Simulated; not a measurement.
Job for the program: R-PBE0/def2-TZVPPD on C2H6O (SMILES COC). Files ending in .json are basis or fitting sets from the Basis Set Exchange.

Input:
```yaml
crystal:
  periodic: [false, false, false]
  atoms:
    - {symbol: C, position_ang: [-1.16373341, 0.17625971, 3.32436563]}
    - {symbol: O, position_ang: [0.13815480, 0.36414982, 2.74529851]}
    - {symbol: C, position_ang: [1.15282742, -0.42370901, 3.38969593]}
    - {symbol: H, position_ang: [-1.11015225, 0.40815538, 4.38769047]}
    - {symbol: H, position_ang: [-1.49260457, -0.85311705, 3.16803713]}
    - {symbol: H, position_ang: [-1.83109721, 0.86194079, 2.81363829]}
    - {symbol: H, position_ang: [1.16340589, -0.17933881, 4.45152079]}
    - {symbol: H, position_ang: [2.09471656, -0.15591521, 2.92333152]}
    - {symbol: H, position_ang: [0.94806973, -1.48545780, 3.23811618]}
basis:
  gaussian:
    orbitals: def2-TZVPPD.json
hamiltonian:
  xc: {name: PBE0}
scf: {lower_state_search: off}
```

Problem. Predict the final total energy.

Solution. -154.9038 hartree.
